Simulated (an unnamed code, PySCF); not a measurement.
Atomisation energy: 6 cases among chlorinated organics, in kcal/mol, species as SMILES. Conventions: no spin-orbit coupling; atomisation electronic, to ground-state atoms; dispersion terms only where a functional's name holds one; 6-31G* and kin with 6d, 5d where marked; 6-311+G** with 5d, 6d on Na to Ar in the unnamed code; valence correlation only; open shells spin-unrestricted; non-relativistic. CBS marks a two-point X^-3 extrapolation of the correlation energy; Hartree-Fock from the larger set. [CCSD(T)-MP2]/basis is that difference in the basis named. Ab initio and DFT rows: single points at B3LYP-D3(BJ) geometries (unnamed code).

Coupled cluster (unnamed code) is a level with limits of its own, used here on species with T1 under 0.025 (0.045 for open shells) and stable references: (a) RI-MP2/CBS(aug-cc-pV(T+d)Z,aug-cc-pV(Q+d)Z)+[CCSD(T)-MP2]/aug-cc-pV(T+d)Z; (b) RI-MP2/CBS(cc-pV(T+d)Z,cc-pV(Q+d)Z)+[CCSD(T)-MP2]/cc-pV(T+d)Z; (c) CCSD(T)/CBS(cc-pV(T+d)Z,cc-pV(Q+d)Z); (d) CCSD(T)/CBS(def2-TZVPPD,def2-QZVPPD).

| species | atoms | coupled cluster | difference of M06-2X/6-31G* (5d) (PySCF) | difference of BP86/def2-SVP (PySCF) | difference of B3LYP/6-311+G** (unnamed code) | difference of MP2/3-21G (unnamed code) | difference of MP2/6-31G* (unnamed code) | difference of B3LYP-D3(BJ)/def2-TZVPD (unnamed code + dftd3) | difference of wB97M-V/def2-TZVPD (unnamed code) |
|---|---|---|---|---|---|---|---|---|---|
| ClC(Cl)(Cl)Cl [tetrachloromethane] | 5 | 314.6 (a) | -6.8 | 11.2 | -27.2 | -112.5 | -23.3 | -8.8 | 2.9 |
| ClCCl | 5 | 371.4 (a) | -2.8 | 7.9 | -12.1 | -81.2 | -31.6 | -3.4 | 1.0 |
| CCl (CH3Cl) | 5 | 394.9 (d) | -0.6 | 8.3 | -5.2 | -64.4 | -34.5 | -0.2 | 0.9 |
| C(=C/Cl)/Cl | 6 | 520.2 (c) | -0.5 | 19.8 | -14.0 | -98.5 | -32.6 | -0.9 | 3.0 |
| CCCl | 8 | 692.2 (a) | 0.1 | 16.6 | -9.4 | -99.6 | -55.7 | -0.8 | 0.4 |
| CCCCl [1-chloropropane] | 11 | 986.6 (b) | 1.7 | 24.9 | -13.3 | -134.3 | -76.1 | -0.8 | 0.7 |

| level | cases | mean signed difference | mean absolute difference | median absolute difference | largest absolute difference |
|---|---|---|---|---|---|
| M06-2X/6-31G* (5d) (PySCF) | 6 | -1.48 | 2.08 | 1.15 | 6.8 |
| BP86/def2-SVP (PySCF) | 6 | 14.78 | 14.78 | 13.90 | 24.9 |
| B3LYP/6-311+G** (unnamed code) | 6 | -13.53 | 13.53 | 12.70 | 27.2 |
| MP2/3-21G (unnamed code) | 6 | -98.42 | 98.42 | 99.05 | 134.3 |
| MP2/6-31G* (unnamed code) | 6 | -42.30 | 42.30 | 33.55 | 76.1 |
| B3LYP-D3(BJ)/def2-TZVPD (unnamed code + dftd3) | 6 | -2.48 | 2.48 | 0.85 | 8.8 |
| wB97M-V/def2-TZVPD (unnamed code) | 6 | 1.48 | 1.48 | 0.95 | 3.0 |

M06-2X/6-31G* (5d) lies above in 2 of 6 cases and within 2 kcal/mol in 4; mean signed difference -1.48 kcal/mol, mean absolute 2.08 kcal/mol (3.40 over the 3 cases of up to 5 atoms, 0.77 over the larger). These figures hold for the species listed.

How the rows were picked: cases drawn at random among the computed members of the class with clean coupled-cluster diagnostics. The batch they came from held 9 cases of this property in the class: 0 with a tabulated value, 8 with clean coupled cluster alone, 1 with neither, which enter no statistics. The levels are drawn from those run on every case listed, the commonest habits more often. No case is left out for the size of its miss. Left out are saddle points of the reference geometry, anions that the best level run finds unbound, excited spin states, species near biochemistry, 298 K rows of species without real B3LYP wavenumbers, cases with under five habitual levels, runs that failed or that the program found above a lower state of the same kind, table entries that another table contradicts, and a share of species set aside by lot.
